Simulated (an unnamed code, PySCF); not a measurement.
Breaking the C1–H3 bond in CH2O (SMILES C=O) (multiplicity 1 held, fragments rigid). Energies count from the point at 1.108 Å.
Geometry at that point (charge 0, multiplicity 1):
```xyz
4

C     -0.51671     0.09830     0.00048
O      0.66103    -0.12576    -0.00061
H     -1.26945    -0.71409     0.00073
H     -0.91856     1.13034     0.00130
```

R- and RO- levels are restricted; in cc, def2 and unpolarised 6-31G sets they are followed outwards from rest. Active spaces are followed from a long bond inwards. Levels need not reach the same state.

Frozen-core correlation. Rows in 3-21G carry no dispersion term and start afresh at each structure.

The values were computed with the unnamed code (Gaussian orbitals); PySCF for 3-21G rows. Values without a source in brackets are computed.

Question: Give the energy at R = 3.544 Å at the level FIC-MRCISD+Q on CASSCF(2,2)/cc-pVTZ.

Answer: 94.7 kcal/mol

Question: What is the computed energy at R = 3.544 Å (R-HF/3-21G)?

Answer: 188.6 kcal/mol

Question: Estimate the energy at R = 3.544 Å that R-r2SCAN/cc-pVTZ returns for this input.

Answer: 120.9 kcal/mol

Doubts at one or more of the structures used: a restricted determinant that unrestricted orbitals would lower (R-HF/3-21G, R-r2SCAN/cc-pVTZ).

The unnamed code is a quantum-chemistry and plane-wave program.
